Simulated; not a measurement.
Sc₃Bi: from a trial structure to a relaxed crystal

The calculation used an electronic-structure code, DFT PBE, scalar-relativistic, plane waves, PAW. Cutoff 420 eV, Γ-centred k mesh, Gaussian smearing, no spin polarisation in the final step.

Sc₃Bi was placed on the ReO3 structure type (Pm-3m, No. 221), with Bi in place of Re, Sc in place of O, at a guessed volume.

```yaml
crystal:
  lattice:
    - [4.75362, 0.00000, 0.00000]
    - [0.00000, 4.75362, 0.00000]
    - [0.00000, 0.00000, 4.75362]
  atoms:
    - { symbol: Sc, position: [0.50000, 0.00000, 0.00000] }
    - { symbol: Sc, position: [0.00000, 0.50000, 0.00000] }
    - { symbol: Sc, position: [0.00000, 0.00000, 0.50000] }
    - { symbol: Bi, position: [0.00000, 0.00000, 0.00000] }
```

Cell and atoms relax at zero pressure; the relaxation can't lower the symmetry of the start. After a coarse first stage the cell is made exact in the group found at 0.06 Å.

The zero of energy is the elements' standard structures at the same level; no fitted shifts are applied.

Task: Which crystal results?

Result: It keeps Pm-3m (No. 221). The result has the ReO3 structure. Conventional cell: a = 5.606 Å. Around Sc lie 2 Bi at 2.80 Å; Bi is coordinated by 6 Sc at 2.80 Å.

```xyz
4
Lattice="5.6059 0.0000 0.0000 0.0000 5.6059 0.0000 0.0000 0.0000 5.6059" Properties=species:S:1:pos:R:3 pbc="T T T"
Sc    2.8029    0.0000    0.0000
Sc    0.0000    2.8029    0.0000
Sc    0.0000    0.0000    2.8029
Bi    0.0000    0.0000    0.0000
```

Task: What are its volume, energy, density and gap?

Result: The volume per atom is 44.04 Å³, the density is 3.24 g/cm³ and the energy over the elements is 0.93 eV/atom. The gap on the 8×8×8 mesh is 0 eV (a metal).

The final run used a 8×8×8 mesh on its 4-atom cell and 0.10 eV smearing. For metals, differences of a few meV/atom aren't resolved. Spin–orbit coupling is left out. A structure relaxed within its symmetry needn't be a true minimum.

Cost: 3 runs of about 1.2 core-minutes in all, on Intel Xeon 6975P-C (Granite Rapids) (shared hosts).